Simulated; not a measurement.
Input file:

```yaml
crystal:
  periodic: [false, false, false]
  atoms:
    - {symbol: Si, position_ang: [0.000000, -0.052771, 0.003427]}
    - {symbol: H, position_ang: [0.000000, 0.765540, -1.377294]}
    - {symbol: H, position_ang: [0.000000, 0.704881, 1.281801]}
basis:
  gaussian: {orbitals: def2-SVPD}
correlation: {method: fic_mrcisd_q, electrons: outside_noble_gas, active_space: {window: {electrons: 4, orbitals: 4}}}
accuracy: high
magnetization: {spin_polarized: true, initial_magnetization: 2}
```

```sh
$ dft run in.yaml --threads 1 --pin off --events-out ev --progress --plain --max-ram 2393MiB
```

**Question.** One thing in this input was set wrong on purpose, beside settings that are merely unusual. What is the gravest fault, and what does the program do?

**Answer.** Active space on unrestricted orbitals. How the run ends: refused.
```
Error: invalid value for `correlation.active_space`: it starts from restricted Hartree–Fock orbitals; set hamiltonian.xc: hf without magnetization.spin_polarized
```

Time and hardware: the run behind this (3 atoms in its input) lasted 0.03 s of wall time on one thread of Arm Neoverse V2. The host was shared with other jobs. The program was a development build.
